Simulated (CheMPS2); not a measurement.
# CH2ClF (chlorofluoromethane): DMRG/ANO-RCC-MB

What is the vertical ionisation energy of CH2ClF (chlorofluoromethane) at DMRG/ANO-RCC-MB? 

The results are computed with CheMPS2 1.8.12.

5 further runs of the same task are left out: 2 that didn't finish, 3 set aside as unsound or not needed.

### 1 Starting point

CH2ClF: 5 atoms, total charge 0, spin state singlet. SMILES: `FCCl`. Geometry: relaxed at PBE0-D4/def2-TZVP.

Bond lengths: F1–C2 1.355 Å, C2–Cl3 1.766 Å, C2–H4 1.089 Å, C2–H5 1.089 Å. Angles: F1–C2–Cl3 110.5°, F1–C2–H4 109.3°, F1–C2–H5 109.3°, Cl3–C2–H4 107.8°, Cl3–C2–H5 107.8°, H4–C2–H5 112.3°.

### 2 The energy at DMRG/ANO-RCC-MB

Input file integrals.py:

```python
from pyscf import ao2mo, cc, dft, gto, mcscf, mp, scf
from pyscf.tools import fcidump

geom = """
F     -0.970450     0.560520     0.766500
C      0.083560     0.089320     0.058070
Cl    -0.422970    -1.232890    -0.998060
H      0.832130    -0.302600     0.745580
H      0.477720     0.885670    -0.572080
"""
mol = gto.M(
    atom=geom,
    basis="ano-rcc-mb",
    spin=0,
    verbose=3,
    max_memory=2000,
)
print("basis functions          = %d" % (mol.nao))
mf = scf.RHF(mol)
mf.conv_tol = 1e-10
mf.max_cycle = 200
mf.kernel()
if not mf.converged:
    mf = mf.newton().run(mf.mo_coeff, mf.mo_occ)
print(f"E(HF)                    = {mf.e_tot:.10f}")
ref = mf
pt = mp.MP2(ref, frozen=7).run()
mycc = cc.CCSD(ref, frozen=7)
mycc.max_cycle = 150
mycc.kernel()
print(f"E(MP2)                   = {pt.e_tot:.10f}")
if mycc.converged:
    print(f"E(CCSD)                  = {mycc.e_tot:.10f}")
    print("CCSD(T) total energy     = %.10f" % (mycc.e_tot + mycc.ccsd_t()))
    print(f"T1                       = {mycc.get_t1_diagnostic():.4f}")
ks = dft.RKS(mol, xc="pbe0").set(conv_tol=1e-9, verbose=3).run()
if ks.converged:
    print("E(PBE0)                  = %.8f" % (ks.e_tot))
ks = dft.RKS(mol, xc="hse06").set(conv_tol=1e-9, verbose=3).run()
if ks.converged:
    print("E(HSE06)                 = %.8f" % (ks.e_tot))
ks = dft.RKS(mol, xc="wb97x").set(conv_tol=1e-9, verbose=3).run()
if ks.converged:
    print("E(wB97X)                 = %.8f" % (ks.e_tot))
occ_no, mo = mcscf.addons.make_natural_orbitals(cc.CCSD(mf, frozen=7).run())
mf.mo_coeff = mo
cas = mcscf.CASCI(mf, 14, 20)
h1, ecore = cas.get_h1eff()
fcidump.from_integrals("FCIDUMP", h1, cas.get_h2eff(), 14, 20, nuc=ecore, ms=0)
ci = mcscf.CASCI(mf, 14, (10, 10))
ci.fix_spin_(ss=0)
ci.fcisolver.conv_tol = 1e-10
ci.fcisolver.max_cycle = 200
ci.kernel()
print(f"FCI energy               = {ci.e_tot:.10f}")
```

Input file dmrg.input:

```
FCIDUMP = FCIDUMP
GROUP = 0
MULTIPLICITY = 1
NELECTRONS = 20
IRREP = 0
EXCITATION = 0
SWEEP_STATES = 12, 25, 50, 100, 100
SWEEP_ENERGY_CONV = 1e-05, 1e-05, 1e-05, 1e-05, 1e-07
SWEEP_MAX_SWEEPS = 4, 4, 2, 4, 6
SWEEP_NOISE_PREFAC = 0.5, 0.05, 0.05, 0.005, 0.0
SWEEP_DVDSON_RTOL = 3e-04, 3e-04, 3e-04, 3e-04, 3e-05
NOCC = 0
NACT = 14
NVIR = 0
MOLCAS_FIEDLER = TRUE
PRINT_CORR = TRUE
TMP_FOLDER = .
```

Started as:

```bash
$ python integrals.py && chemps2 --file=dmrg.input
```

Output:

```text
$ python integrals.py
basis functions          = 21
converged SCF energy = -597.428737295455
E(HF)                    = -597.4287372955
E(RMP2) = -597.499847144943  E_corr = -0.0711098494879459
E(SCS-RMP2) = -597.507083879599  E_corr = -0.0783465841437317
E(CCSD) = -597.522256298362  E_corr = -0.09351900290716154
E(MP2)                   = -597.4998471449
E(CCSD)                  = -597.5222562984
CCSD(T) correction = -0.00132484234530367
CCSD(T) total energy     = -597.5235811407
T1                       = 0.0066
converged SCF energy = -598.552371210813
E(PBE0)                  = -598.55237121
converged SCF energy = -598.583713612582
E(HSE06)                 = -598.58371361
converged SCF energy = -598.812122619523
E(wB97X)                 = -598.81212262
E(CCSD) = -597.522256298362  E_corr = -0.09351900290716154
CASCI E = -597.523987990696  E(CI) = -85.7846705775183  S^2 = 0.0000000
FCI energy               = -597.5239879907

$ chemps2 --file=dmrg.input

Running chemps2 version 1.8.12 () with the following options:

   FCIDUMP            = FCIDUMP
   GROUP              = c1
   MULTIPLICITY       = 1
   NELECTRONS         = 20
   IRREP              = A
   EXCITATION         = 0
   SWEEP_STATES       = [ 12 ; 25 ; 50 ; 100 ; 100 ]
   SWEEP_ENERGY_CONV  = [ 1e-05 ; 1e-05 ; 1e-05 ; 1e-05 ; 1e-07 ]
   SWEEP_MAX_SWEEPS   = [ 4 ; 4 ; 2 ; 4 ; 6 ]
   SWEEP_NOISE_PREFAC = [ 0.5 ; 0.05 ; 0.05 ; 0.005 ; 0 ]
   SWEEP_DVDSON_RTOL  = [ 0.0003 ; 0.0003 ; 0.0003 ; 0.0003 ; 3e-05 ]
   NOCC               = [ 0 ]
   NACT               = [ 14 ]
   NVIR               = [ 0 ]
   MOLCAS_2RDM        =
   MOLCAS_3RDM        =
   MOLCAS_F4RDM       =
   MOLCAS_FOCK        =
   MOLCAS_FIEDLER     = TRUE
   MOLCAS_MPS         = FALSE
   MOLCAS_STATE_AVG   = FALSE
   PRINT_CORR         = TRUE
   TMP_FOLDER         = .

CheMPS2::Hamiltonian : Reading FCIDUMP file FCIDUMP
CheMPS2::Hamiltonian : Finished reading FCIDUMP file FCIDUMP
   EdmistonRuedenberg::FiedlerGlobal : Cost function at start = 124.842541964949
   EdmistonRuedenberg::FiedlerGlobal : Cost function at end   = 62.5353551163815
   EdmistonRuedenberg::FiedlerGlobal : Reordering = [ 2, 1, 4, 5, 0, 3, 9, 10, 11, 8, 6, 7, 12, 13 ].

   CheMPS2: a spin-adapted implementation of DMRG for ab initio quantum chemistry

   Stats: nIt(DAVIDSON) = 10
Energy at sites (12, 13) is -594.905783467457
   Stats: nIt(DAVIDSON) = 14
Energy at sites (11, 12) is -595.682685528326
   Stats: nIt(DAVIDSON) = 10
Energy at sites (10, 11) is -596.005591943321
   Stats: nIt(DAVIDSON) = 13
Energy at sites (9, 10) is -596.385546196424
   Stats: nIt(DAVIDSON) = 10
Energy at sites (8, 9) is -596.920798687561
   Stats: nIt(DAVIDSON) = 7
Energy at sites (7, 8) is -596.984490014585
   Stats: nIt(DAVIDSON) = 5
Energy at sites (6, 7) is -596.982915115688
   Stats: nIt(DAVIDSON) = 3
Energy at sites (5, 6) is -596.983304563678
   Stats: nIt(DAVIDSON) = 3
Energy at sites (4, 5) is -596.983624027548
   Stats: nIt(DAVIDSON) = 4
Energy at sites (3, 4) is -596.984193499296
   Stats: nIt(DAVIDSON) = 3
Energy at sites (2, 3) is -596.984273897027
   Stats: nIt(DAVIDSON) = 1
Energy at sites (1, 2) is -596.9842738961
******************************************************************
***  Information on left sweep 0 of instruction 0:
***     Elapsed wall time        = 1.085557 seconds
***     Minimum energy           = -596.984490014585
***     Maximum discarded weight = 0
******************************************************************
   Stats: nIt(DAVIDSON) = 1
Energy at sites (0, 1) is -596.9842738961
   Stats: nIt(DAVIDSON) = 1
Energy at sites (1, 2) is -596.9842738961
   Stats: nIt(DAVIDSON) = 1
Energy at sites (2, 3) is -596.9842738961
   Stats: nIt(DAVIDSON) = 3
Energy at sites (3, 4) is -596.984289527659
   Stats: nIt(DAVIDSON) = 2
Energy at sites (4, 5) is -596.98429012075
   Stats: nIt(DAVIDSON) = 5
Energy at sites (5, 6) is -596.984682228999
   Stats: nIt(DAVIDSON) = 7
Energy at sites (6, 7) is -596.986936886353
   Stats: nIt(DAVIDSON) = 7
Energy at sites (7, 8) is -596.991799151912
   Stats: nIt(DAVIDSON) = 7
Energy at sites (8, 9) is -596.993703525466
   Stats: nIt(DAVIDSON) = 9
Energy at sites (9, 10) is -596.995101639011
   Stats: nIt(DAVIDSON) = 8
Energy at sites (10, 11) is -597.464408494891
   Stats: nIt(DAVIDSON) = 2
Energy at sites (11, 12) is -597.464400782464
******************************************************************
***  Information on right sweep 0 of instruction 0:
***     Elapsed wall time        = 0.491243 seconds
***     Minimum energy           = -597.464408494891
***     Maximum discarded weight = 0.000917471039460437
***     Energy difference with respect to previous leftright sweep = 597.464400782464
******************************************************************
[... 12 site updates ...]
[... 4 lines left out ...]
***     Maximum discarded weight = 0.000333677538009491
[... 6 lines left out ...]
***     Maximum discarded weight = 0.000449366546570246
[... 7 lines left out ...]
***     Maximum discarded weight = 0.000501516126294484
[... 6 lines left out ...]
***     Maximum discarded weight = 0.000495027231749786
[... 7 lines left out ...]
***     Maximum discarded weight = 0.000504175680670854
[... 6 lines left out ...]
***     Maximum discarded weight = 0.000490167846359586
[... 13 lines left out ...]
***     Minimum energy           = -597.519876395228
[... 6 lines left out ...]
***     Minimum energy           = -597.52007465752
[... 7 lines left out ...]
***     Minimum energy           = -597.520094673562
[... 6 lines left out ...]
***     Minimum energy           = -597.52010036774
[... 8 lines left out ...]
***     Maximum discarded weight during the last sweep     = 3.07029989286791e-05
[... 6 lines left out ...]
***     Maximum discarded weight = 1.91915512979031e-06
[... 6 lines left out ...]
***     Maximum discarded weight = 3.55145731783262e-06
[... 7 lines left out ...]
***     Maximum discarded weight = 3.70237688529645e-06
[... 6 lines left out ...]
***     Maximum discarded weight = 3.7399933156713e-06
[... 13 lines left out ...]
***     Minimum energy           = -597.52037658844
[... 6 lines left out ...]
***     Minimum energy           = -597.520377705318
[... 7 lines left out ...]
***     Minimum energy           = -597.520377706468
[... 6 lines left out ...]
***     Minimum energy           = -597.523354185266
[... 7 lines left out ...]
***     Minimum energy           = -597.523838337988
[... 6 lines left out ...]
***     Minimum energy           = -597.523946340412
[... 7 lines left out ...]
***     Minimum energy           = -597.523958001703
[... 6 lines left out ...]
***     Minimum energy           = -597.523969746237
[... 8 lines left out ...]
***     Maximum discarded weight during the last sweep     = 3.07696677194172e-06
[... 6 lines left out ...]
***     Maximum discarded weight = 3.07103077547065e-06
[... 6 lines left out ...]
***     Maximum discarded weight = 3.02437288153811e-06
[... 7 lines left out ...]
***     Maximum discarded weight = 3.02406111407521e-06
[... 6 lines left out ...]
***     Maximum discarded weight = 3.0226090086107e-06
[... 6 lines left out ...]
***     Minimum energy encountered during the last sweep   = -597.523969986032
***     Maximum discarded weight during the last sweep     = 3.0226090086107e-06
******************************************************************
********************************************
***  2-RDM and Correlations calculation  ***
********************************************
   N(N-1)                     = 380
   Double trace of DMRG 2-RDM = 380
   Econst + 0.5 * trace(2DM-A * Ham) = -597.523959707049
   NOON of irrep A = [ 1.99950157607632 , 1.99923969210959 , 1.99911882170627 , 1.99783648828519 , 1.99749923091848 , 1.99539941624863 , 1.98308314170825 , 1.97556883322092 , 1.96945505911679 , 1.96455318958282 , 0.0410039965806935 , 0.0326697214086386 , 0.0236674536440293 , 0.0214033793933528 ].
   Single-orbital entropies (Hamiltonian index order is used!) = [ 0.00367236359155141 , 0.00424283969123917 , 0.00641089485484481 , 0.0158107144414493 , 0.0182803897800212 , 0.0311885571761464 , 0.0896241574423116 , 0.106237476595224 , 0.126190427961997 , 0.128203895924302 , 0.152544161357829 , 0.131399362779264 , 0.109458658895471 , 0.0990444514903257 ].
   Idistance(0) = 0.875772910232767
   Idistance(1) = 2.00359705579675
   Idistance(2) = 7.54344165286109
***************************************************
***  Timing information 2-RDM and Correlations  ***
***************************************************
***     Elapsed wall time        = 0.392555 seconds
***************************************************
--------------------------------------------------------
Spin correlation function = 4 * ( < S_i^z S_j^z > - < S_i^z > * < S_j^z > )
Hamiltonian index order is used!

   Columns 1 to 8

    0.000228   -0.000001   -0.000000    0.000001   -0.000065    0.000010   -0.000020   -0.000016
   -0.000001    0.000128    0.000001   -0.000000    0.000002   -0.000018   -0.000039   -0.000003
   -0.000000    0.000001    0.000485   -0.000014   -0.000004   -0.000002   -0.000002   -0.000024
[... 10 lines of this table left out ...]
   -0.000012   -0.000002   -0.000012   -0.000022   -0.000200   -0.000336   -0.002122    0.000870

   Columns 9 to 14

   -0.000023   -0.000002   -0.000044   -0.000053   -0.000002   -0.000012
   -0.000008   -0.000026   -0.000021   -0.000006   -0.000005   -0.000002
   -0.000004    0.000009   -0.000013    0.000001   -0.000420   -0.000012
[... 10 lines of this table left out ...]
   -0.000287    0.000566   -0.000873   -0.001310   -0.006639    0.010380

--------------------------------------------------------
Spin-flip correlation function = < S_i^+ S_j^- > + < S_i^- S_j^+ >
Hamiltonian index order is used!

   Columns 1 to 8

    0.000228   -0.000001   -0.000000    0.000001   -0.000065    0.000010   -0.000020   -0.000016
   -0.000001    0.000128    0.000001   -0.000000    0.000002   -0.000018   -0.000039   -0.000003
   -0.000000    0.000001    0.000485   -0.000014   -0.000004   -0.000002   -0.000002   -0.000024
[... 10 lines of this table left out ...]
   -0.000012   -0.000002   -0.000012   -0.000022   -0.000200   -0.000336   -0.002122    0.000870

   Columns 9 to 14

   -0.000023   -0.000002   -0.000044   -0.000053   -0.000002   -0.000012
   -0.000008   -0.000026   -0.000021   -0.000006   -0.000005   -0.000002
   -0.000004    0.000009   -0.000013    0.000001   -0.000420   -0.000012
[... 10 lines of this table left out ...]
   -0.000287    0.000566   -0.000873   -0.001310   -0.006639    0.010380

--------------------------------------------------------
Density correlation function = < n_i n_j > - < n_i > * < n_j >
Hamiltonian index order is used!

   Columns 1 to 8

    0.000785    0.000001    0.000001    0.000011    0.000065    0.000042    0.000023    0.000030
    0.000001    0.001400    0.000003    0.000001    0.000015    0.000016    0.000043    0.000025
    0.000001    0.000003    0.001278    0.000013    0.000023    0.000007    0.000008    0.000023
[... 10 lines of this table left out ...]
   -0.000050   -0.000032   -0.000058   -0.000123   -0.000316   -0.000491   -0.015013   -0.014533

   Columns 9 to 14

    0.000024    0.000045   -0.000244   -0.000688   -0.000045   -0.000050
    0.000017    0.000007   -0.001332   -0.000128   -0.000037   -0.000032
    0.000014    0.000378   -0.001136   -0.000109   -0.000446   -0.000058
[... 10 lines of this table left out ...]
   -0.007932   -0.003924    0.001737    0.001816    0.006947    0.031972

--------------------------------------------------------
Singlet diradical correlation function = < d_i,up d_j,down > + < d_i,down d_j,up > - < d_i,up > * < d_j,down > - < d_i,down > * < d_j,up >
Hamiltonian index order is used!

   Columns 1 to 8

   -0.000000    0.000001    0.000000    0.000005    0.000065    0.000015    0.000022    0.000023
    0.000001   -0.000000    0.000001    0.000001    0.000006    0.000019    0.000042    0.000014
    0.000000    0.000001   -0.000000    0.000014    0.000013    0.000005    0.000005    0.000025
[... 10 lines of this table left out ...]
    0.000027    0.000009    0.000017    0.000040    0.000235    0.000368    0.004076    0.002952

   Columns 9 to 14

    0.000028    0.000023    0.000073    0.000085    0.000021    0.000027
    0.000013    0.000028    0.000034    0.000024    0.000016    0.000009
    0.000010    0.000180    0.000194    0.000025    0.000427    0.000017
[... 10 lines of this table left out ...]
    0.001803    0.001135    0.001244    0.001519    0.006726   -0.000054

--------------------------------------------------------
Two-orbital mutual information = 0.5 * ( s1(i) + s1(j) - s2(i,j) ) * ( 1 - delta(i,j) )
Hamiltonian index order is used!

   Columns 1 to 8

    0           0.000009    0.000003    0.000115    0.000251    0.000156    0.000086    0.000040
    0.000009    0           0.000173    0.000001    0.000150    0.000125    0.000171    0.000033
    0.000003    0.000173    0           0.000047    0.000124    0.000038    0.000042    0.000185
[... 10 lines of this table left out ...]
    0.000050    0.000019    0.000025    0.000046    0.000357    0.000553    0.023050    0.024151

   Columns 9 to 14

    0.000393    0.000080    0.000283    0.001055    0.000044    0.000050
    0.000025    0.000769    0.002042    0.000101    0.000034    0.000019
    0.000010    0.001244    0.001910    0.000064    0.001179    0.000025
[... 10 lines of this table left out ...]
    0.008480    0.004851    0.002543    0.002883    0.019521    0

--------------------------------------------------------
```

Run time: 68 s. Hardware: 1 thread of Arm Neoverse V2, shared host; peak memory 0.35 GiB.

[end of part 1 of 2]
